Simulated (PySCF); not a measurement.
Gas-phase reaction: 4 AlH(CH3)2 + CH3 + 2 HCOOH = 4 Al(CH3)2OH + C3H7 (i-propyl)

Energies from PySCF, thermal terms from the rigid-rotor harmonic-oscillator model, ideal gas at 1 bar. † marks an energy on the PBE0/def2-TZVP geometry and frequencies; other levels use their own. 6-31G* has spherical d functions here. Open shells (unrestricted): CH3 (multiplicity 2), C3H7 (i-propyl) (multiplicity 2); the rest are closed-shell singlets. B3LYP is the form with VWN-RPA correlation. AlH(CH3)2, Al(CH3)2OH: computed as isolated molecules; such fragments, hydroxides, amides, oligomers or adducts are transient or little studied in the gas.

```csv
level,"ΔH°(298 K), kJ"
B3LYP/def2-TZVP†,___
HF/6-31G*,-637
HF/def2-TZVP†,-705
PBE/def2-SVP,-683
PBE0/def2-SVP†,___
r2SCAN/def2-TZVP†,___
LDA/def2-TZVP†,___
ωB97M-V/def2-TZVP†,-778
```

**Question.** Fill in the missing entries.

**Answer.** 
- B3LYP/def2-TZVP†, ΔH°(298 K), kJ: -742
- PBE0/def2-SVP†, ΔH°(298 K), kJ: -714
- r2SCAN/def2-TZVP†, ΔH°(298 K), kJ: -780
- LDA/def2-TZVP†, ΔH°(298 K), kJ: -814
